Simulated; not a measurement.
The structure below was handed to an optimiser as a first guess. Hydrogen peroxide (intended: SMILES OO), every atom displaced at random, sigma 0.40 A.

```xyz
4

O     -0.6939     0.2339     0.3358
O      1.2947     0.0556     0.0306
H     -1.1987    -0.4070    -0.4961
H      0.5979     0.1175     0.1298
```
Charge 0, spin multiplicity 1.

The numbers are results of frozen-core CCSD(T)/def2-TZVP, restricted, not measurements.

The run did not converge; its last values are not results. Cause: geometry relaxation stalled after 74 steps at max|allowed force component| = 2.93e2 eV/Å: a line search along the steepest descent rejected every trial down to a displacement of 9.8e-6 Å, where the energy changed by +8.08e0 eV against the -4.91e-3 eV the forces predict, so the energy disagrees with the forces at that scale. By then the two oxygen atoms had moved further apart instead of bonding, a region where a restricted single-reference method is unreliable.

It made 74 energy evaluations.
